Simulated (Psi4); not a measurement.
# BNH4 (SMILES BN) at SCAN/def2-TZVPD (sweep point 7)

What is the vertical electron affinity of BNH4 at SCAN/def2-TZVPD (sweep point 7)? 

The calculation is run with Psi4 1.11.

5 further runs of the same task are left out: 1 that didn't finish, 4 set aside as unsound or not needed.

**1. The system as given**

The species is BNH4 (6 atoms), meant as a singlet with charge 0. SMILES: `BN`. The coordinates come from a PBE0-D4/def2-TZVP relaxation.

Bond lengths: B1–N2 1.385 Å, B1–H3 1.197 Å, B1–H4 1.197 Å, N2–H5 1.006 Å, N2–H6 1.006 Å. Angles: B1–N2–H5 123.2°, B1–N2–H6 123.2°, N2–B1–H3 119.0°, N2–B1–H4 119.0°, H5–N2–H6 113.5°, H3–B1–H4 122.0°.

**2. A single-point energy at SCAN/def2-TZVPD (sweep point 7)**

File input.inp:

```
memory 1.6 GB

molecule {
  B     -0.24226289    -1.28425787    -0.04837699
  N      0.27608899     1.28010048     0.02040904
  H      0.42670016    -2.58514534     1.67713194
  H     -1.34548500    -2.13293388    -1.83152256
  H     -0.22979070     2.48253321    -1.36211459
  H      1.19430691     2.11913888     1.45754576
  units bohr
  symmetry c1
}

set basis def2-TZVPD
set reference rks
set puream true
set scf_type pk
set dft_radial_points 150
set dft_spherical_points 974

e_tot, wfn = energy("scan", return_wfn=True)
```

Command:

```sh
psi4 -i input.inp -o input.out -n 1
```

input.out:

```text
[...]
  Running in c1 symmetry.
[...]
  Nuclear repulsion =   32.316093054913715
[...]
  Multiplicity = 1
[...]
  Nalpha       = 8
  Nbeta        = 8
[...]
    Number of basis functions: 110
[...]
   @RKS iter   1:   -81.70285633759379   -2.87971e-01   7.78937e-03 DIIS/ADIIS
[...]
   @RKS iter   7:   -82.02733754147334   -9.69902e-07   9.24547e-07 DIIS
[...]
    Orbital Energies [Eh]
    ---------------------
    Doubly Occupied:
       1A    -14.163661     2A     -6.605992     3A     -0.840941
       4A     -0.493329     5A     -0.483343     6A     -0.361240
       7A     -0.289012     8A     -0.280353
[...]
  @RKS Final Energy:   -82.02733754147334
   => Energetics <=
    Nuclear Repulsion Energy =             32.3160930549137149
    One-Electron Energy =                -173.5105081555979325
    Two-Electron Energy =                  71.6092261592172292
    DFT Exchange-Correlation Energy =     -12.4421486000063606
    Empirical Dispersion Energy =           0.0000000000000000
    VV10 Nonlocal Energy =                  0.0000000000000000
    Total Energy =                        -82.0273375414733437
[...]
 Multipole Moments:
 ------------------------------------------------------------------------------------
     Multipole            Electronic (a.u.)      Nuclear  (a.u.)        Total (a.u.)
 ------------------------------------------------------------------------------------
 L = 1.  Multiply by 2.5417464519 to convert [e a0] to [Debye]
 Dipole X            :          0.0721868            0.0811556            0.1533424
 Dipole Y            :          0.3574870            0.4016450            0.7591320
 Dipole Z            :          0.0096164            0.0107185            0.0203349
 Magnitude           :                                                    0.7747314
[...]
```

Run time: 64 s. Hardware: 1 thread of Intel Xeon Platinum 8488C (Sapphire Rapids), shared host; peak memory 0.6 GiB.

**3. The doublet anion at the same level**

File input.in:

```
memory 1600 MB

molecule molecule1 {
  -1 2
  B     -0.24226289    -1.28425787    -0.04837699
  N      0.27608899     1.28010048     0.02040904
  H      0.42670016    -2.58514534     1.67713194
  H     -1.34548500    -2.13293388    -1.83152256
  H     -0.22979070     2.48253321    -1.36211459
  H      1.19430691     2.11913888     1.45754576
  units bohr
  symmetry c1
}

set {
  basis def2-TZVPD
  reference uks
  puream true
  scf_type pk
  dft_radial_points 150
  dft_spherical_points 974
  maxiter 150
}

energy('scan')
```

Command:

```sh
psi4 input.in input.out -n 1
```

input.out:

```text
[...]
  Running in c1 symmetry.
[...]
  Nuclear repulsion =   32.316093054913715
[...]
  Multiplicity = 2
[...]
  Nalpha       = 9
  Nbeta        = 8
[...]
    Number of basis functions: 110
[...]
   @UKS iter   1:   -81.35868480580631    5.62009e-02   9.63797e-03 DIIS/ADIIS
[...]
   @UKS iter  11:   -81.99040393775984   -1.62218e-08   2.04299e-07 DIIS
[...]
   @S^2 Observed:                7.503308491E-01
[...]
    Orbital Energies [Eh]
    ---------------------
    Alpha Occupied:
       1A    -14.007024     2A     -6.455864     3A     -0.685115
       4A     -0.341345     5A     -0.326908     6A     -0.214858
       7A     -0.141805     8A     -0.126184     9A      0.081833
    Alpha Virtual:
      10A      0.123651    11A      0.124565    12A      0.146274
      13A      0.187352    14A      0.206574    15A      0.206878
      16A      0.211610    17A      0.224761    18A      0.269355
      19A      0.269736    20A      0.274743    21A      0.286587
      22A      0.329656    23A      0.341894    24A      0.348352
      25A      0.348698    26A      0.372866    27A      0.381273
[...]
  @UKS Final Energy:   -81.99040393775984
   => Energetics <=
    Nuclear Repulsion Energy =             32.3160930549137149
    One-Electron Energy =                -175.9142959904804684
    Two-Electron Energy =                  74.1313086331673929
    DFT Exchange-Correlation Energy =     -12.5235096353604849
    Empirical Dispersion Energy =           0.0000000000000000
    VV10 Nonlocal Energy =                  0.0000000000000000
    Total Energy =                        -81.9904039377598366
[...]
 Multipole Moments:
 ------------------------------------------------------------------------------------
     Multipole            Electronic (a.u.)      Nuclear  (a.u.)        Total (a.u.)
 ------------------------------------------------------------------------------------
 L = 1.  Multiply by 2.5417464519 to convert [e a0] to [Debye]
 Dipole X            :          0.0754915            0.0811556            0.1566471
 Dipole Y            :          0.3725413            0.4016450            0.7741863
 Dipole Z            :          0.0101271            0.0107185            0.0208455
 Magnitude           :                                                    0.7901501
[...]
```

It took 2.5 min on 1 thread of Intel Xeon Platinum 8488C (Sapphire Rapids), shared host; peak memory 0.6 GiB.

**4. Results**

Level: SCAN/def2-TZVPD (sweep point 7).

| quantity | value |
| --- | --- |
| singlet BNH4: total energy | -82.02734 Eh |
| singlet BNH4: dipole moment | 1.97 D |
| singlet BNH4: HOMO energy | -7.63 eV |
| singlet BNH4: LUMO energy | -0.43 eV |
| singlet BNH4: HOMO–LUMO gap | 7.20 eV |
| doublet anion: total energy | -81.99040 Eh |
| doublet anion: HOMO energy (highest over α and β) | 2.23 eV |
| doublet anion: LUMO energy (lowest over α and β) | 3.11 eV |
| doublet anion: ⟨S²⟩ | 0.750 |
| vertical electron affinity (to the doublet anion) | -1.005 eV |

What this shows: The anion lies 1.01 eV (23 kcal/mol) above the neutral: the electron isn't bound at this level, and such a value depends on the basis. 
